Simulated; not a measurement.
CCl$_{3}$, charge -1, quintet, geometry from GFN2-xTB of the parent state (a higher spin typed on purpose: for a closed-shell molecule this is an excited state) (a gas-phase anion, which may not be bound at this level); BLYP/def2-SVP run with an electronic-structure code.

The input:
Input:
```yaml
crystal:
  periodic: [false, false, false]
  atoms:
    - {symbol: C, position_ang: [-0.01109338, -0.01005188, 0.65819826]}
    - {symbol: Cl, position_ang: [0.00076126, 1.66832402, -0.05198398]}
    - {symbol: Cl, position_ang: [1.44532711, -0.83228868, -0.06582593]}
    - {symbol: Cl, position_ang: [-1.44217306, -0.83248762, -0.11449536]}
basis:
  gaussian:
    orbitals: def2-SVP
hamiltonian:
  xc: blyp
total_charge: -1
magnetization: {spin_polarized: true, initial_magnetization: 4}
```

It wrote (shortened):

```
Functional definition: BLYP
743 factors; their error is unknown
mean field evaluation 1: about -38578.0449 eV, gradient 2.2e1 eV
mean field evaluation 2: about -38570.5084 eV, gradient 4.0e1 eV
mean field evaluation 4: about -38576.8898 eV, gradient 2.1e1 eV
mean field evaluation 8: about -38580.6572 eV, gradient 4.5e-1 eV
mean field evaluation 16: about -38580.6132 eV, gradient 6.6e-2 eV
mean field evaluation 32: about -38580.6166 eV, gradient 4.4e-5 eV
mean field evaluation 64: about -38580.2887 eV, gradient 8.7e-1 eV
mean field evaluation 96: about -38580.3009 eV, gradient 1.2e-4 eV
mean field evaluation 128: about -38580.6169 eV, gradient 3.0e-2 eV
mean field evaluation 160: about -38580.5983 eV, gradient 5.0e-1 eV
mean field -38580.61664566 eV, -1417.8115108467 hartree, gradient 5.3e-6 eV, S^2 6.004252; 9 other end points of the search recorded, 0 dependent functions left out
reference -38580.61690428 eV, -1417.8115203510 hartree; 31, 27 occupied and 37, 41 virtual orbitals, 743 factors
Total energy: -38580.61690428 eV, -1417.8115203510 hartree
```
